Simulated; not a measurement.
Job for the program: R-revPBE/def2-TZVPPD on CH4O (SMILES CO). Files ending in .json are basis or fitting sets from the Basis Set Exchange.

Input:
```yaml
crystal:
  periodic: [false, false, false]
  atoms:
    - {symbol: C, position_ang: [-0.18959984, -0.35027155, 0.18298513]}
    - {symbol: O, position_ang: [0.48929812, -0.80551941, 1.35222821]}
    - {symbol: H, position_ang: [-0.90401098, 0.44544238, 0.41406080]}
    - {symbol: H, position_ang: [-0.72878482, -1.20179257, -0.22782492]}
    - {symbol: H, position_ang: [0.51964067, 0.01102285, -0.56553982]}
    - {symbol: H, position_ang: [0.93739835, -0.05470029, 1.77985290]}
basis:
  gaussian:
    orbitals: def2-TZVPPD.json
hamiltonian:
  xc: {name: revPBE}
scf: {lower_state_search: off}
```

The log:

```
WARN dft: RAYON_NUM_THREADS=2 ignored (pool sized by the plan → 2); use --threads N
Functional definition: revPBE
these checks for a lower state are left out or cut short: stability, starts, cluster_reference, orbital_swaps, neighbouring_geometries, increment
integrals: 0.03 GiB planned
594 factors; their error is unknown
mean field: 0.39 GiB planned
mean field evaluation 1: about -3142.6721 eV, gradient 5.8e1 eV
mean field evaluation 2: about -3122.3178 eV, gradient 1.1e2 eV
mean field evaluation 4: about -3149.3006 eV, gradient 8.0e0 eV
mean field evaluation 8: about -3149.4250 eV, gradient 2.4e-2 eV
mean field evaluation 16: about -3149.4045 eV, gradient 1.3e-5 eV
mean field -3149.40452597 eV, -115.7384815863 hartree, gradient 2.2e-6 eV, S^2 0.000000; 0 other end points of the search recorded, 0 dependent functions left out
reference -3149.40457740 eV, -115.7384834762 hartree; 9, 9 occupied and 136, 136 virtual orbitals, 594 factors
Total energy: -3149.40457740 eV, -115.7384834762 hartree
Checks for a lower state left out: stability, starts, cluster_reference, orbital_swaps, neighbouring_geometries, increment
```

The run converged.

Cost: very roughly 1.0 core-seconds.
